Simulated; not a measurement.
# How the elastic constant C11 of wurtzite CdSe moves with the method

No measured elastic constant is used here. All levels share the measured cell, with only the atoms relaxed, so the cell is under stress: stretched for LDA, compressed for PBE and r²SCAN. The order of the levels can differ at their own relaxed cells.

```tsv
level (code)	value (GPa)
LDA	72.1
PBE	(withheld)
PBEsol	72.6
r²SCAN	76.7
```

Question: What belongs in the gaps?

Answer: 
- PBE, value (GPa): 75.1

Values are at the measured cell. Cutoffs differ between the levels. The program's density-functional and Hartree–Fock values are scalar-relativistic unless marked +SOC, with PAW data made under PBE.
